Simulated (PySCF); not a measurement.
Structure problem from calculated spectra and properties.

Formula: C4H8Cl2.

| Quantity | Value |
| --- | --- |
| 1H NMR | chemical shifts (computed TMS as zero) by class: 3.72 (2 H), 1.65 (6 H) ppm [GIAO PBE0/pcSseg-1] |
| 13C NMR | chemical shifts (computed TMS as zero) by class: 72.0 (1 C), 60.0 (1 C), 31.0 (2 C) ppm [GIAO PBE0/pcSseg-1] |
| Dipole | 0.67 D [PBE0/def2-SVPD] |
| NMR, other nuclei | isotropic shieldings of nuclei other than C and H, by class: 689 (1 Cl), 860 (1 Cl) ppm [GIAO PBE0/pcSseg-1] |
| UV, first state | lowest singlet excitation: 7.05 eV (176 nm, f = 0.015) [TDDFT PBE0/def2-SVPD] |
| Rotational structure | rotational constants A, B, C: 4.029, 1.290, 1.245 GHz [GFN2-xTB] |

Gas-phase values; electronic properties from PySCF, density fitting. Levels stand in brackets. NMR shifts are as computed; neighbouring signals can stand in another order in a measured spectrum. The structure is a single GFN2-xTB conformer in the gas phase; no vibrational or solvent corrections. Each NMR value is the plain mean over a class of atoms that symmetry, rotation or inversion makes alike.

**Question.** Give a SMILES that accounts for the data.

**Answer.** Numbering: `[CH3:1][C:2]([CH3:3])([Cl:4])[CH2:5][Cl:6]`. Its formula, C4H8Cl2, gives 0 degrees of unsaturation, so no ring and no π bond. 4 carbons fall into 3 classes; from least to most shielded: sp3 C–Cl carbon [C2] (72.0 ppm), sp3 C–Cl carbon [C5] (60.0 ppm), methyl carbon [C1/C3] (31.0 ppm, 2 C). Hydrogen classes from least to most shielded: 2 H on an sp3 C–Cl carbon, C5 (3.72 ppm), 6 H on 2 methyl carbons, C1/C3 (1.65 ppm, a mean of values up to 0.7 ppm apart in this geometry). The other shieldings belong to: 689 ppm, alkyl chlorine [Cl4]; 860 ppm, alkyl chlorine [Cl6]. The optimised geometry has point group Cs and is an asymmetric top. Structure: 1,2-dichloro-2-methylpropane (`C(C(C)(Cl)C)Cl`). Computed isomers that give other values at the same levels: `CC(C)C(Cl)Cl` (rotational constant A: 2.602 GHz; this holds for the one conformer computed); `C[C@H](Cl)CCCl` (13C chemical shifts (computed TMS as zero) by class: 59.8 (1 C), 48.4 (1 C), 48.0 (1 C), 28.0 (1 C) ppm). The assignments are read from this structure; whether some other isomer fits the data as well wasn't checked.

The values belong to the conformer `[CH3:1][C:2]([CH3:3])([Cl:4])[CH2:5][Cl:6]`: C1–C2–C5–Cl6 -64°.

Wall times with 14 atoms in the input: PBE0/pcSseg-1 NMR shielding (2 runs), 19 to 25 s each; TDDFT PBE0/def2-SVPD (2 runs), 20 to 29 s each. They ran on one thread of Arm Neoverse V1 (where recorded). The times give a sense of scale, and aren't a controlled comparison. Some hosts were shared, so the times are rough.
